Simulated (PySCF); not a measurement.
**The first ionisation energy along the halogens**

All values are computed (PySCF 2.14, energy differences of UHF-based or UKS calculations, no spin-orbit coupling). Values in eV. The last column holds reference values (NIST; (s) semi-empirical, (t) theoretical, else measured). Unmarked ones compare directly (S terms, centres of terms, or small fine structure); those marked * lie between the lowest fine-structure levels and include a spin-orbit shift.

```csv
element,configurations,UHF,r2SCAN,MP2 (valence),SCS-MP2 (valence),MP2 (valence and next inner shell),CCSD(T) (valence),reference
"F (aug-cc-pwCVDZ, non-relativistic)",[He] 2s2 2p5 → [He] 2s2 2p4,15.760,17.627,17.175,17.128,17.187,17.117,17.427
"Cl (aug-cc-pwCVDZ, non-relativistic)",[Ne] 3s2 3p5 → [Ne] 3s2 3p4,11.821,13.058,12.614,12.591,12.621,12.571,12.974
"Br (aug-cc-pwCVDZ-PP with ECP10MDF, ECP)",[Ar] 3d10 4s2 4p5 → [Ar] 3d10 4s2 4p4,10.741,11.865,11.413,11.392,11.470,11.402,11.844
"I (aug-cc-pwCVDZ-PP with ECP28MDF, ECP)",[Kr] 4d10 5s2 5p5 → [Kr] 4d10 5s2 5p4,9.584,10.573,10.144,10.127,10.222,10.146,10.519
"At (aug-cc-pwCVDZ-PP with ECP60MDF, ECP)",[Xe] 4f14 5d10 6s2 6p5 → [Xe] 4f14 5d10 6s2 6p4,9.019,9.966,9.562,9.549,9.680,n/a,9.318 *
```

Which of these methods has the smallest mean absolute error against the measured values here?

r2SCAN, with 0.090 eV.

| method | elements | mean error (eV) | mean absolute error (eV) | largest error (eV) |
| --- | --- | --- | --- | --- |
| UHF | 4 | -1.214 | 1.214 | -1.667 |
| r2SCAN | 4 | 0.090 | 0.090 | 0.200 |
| MP2 (valence) | 4 | -0.354 | 0.354 | -0.431 |
| SCS-MP2 (valence) | 4 | -0.381 | 0.381 | -0.452 |
| MP2 (valence and next inner shell) | 4 | -0.316 | 0.316 | -0.374 |
| CCSD(T) (valence) | 4 | -0.382 | 0.382 | -0.442 |

For At a determinant mixes LS terms or the coupling is close to jj, so these rows are model values.

Errors include the incompleteness of the basis and the frozen core.

"Valence" correlates the outer s and p shells and, in groups 3 to 12 and the f block, the outer d or f shell, open or full, or the next shell where the ion has no valence electron left; the wider scheme adds the next inner shell.
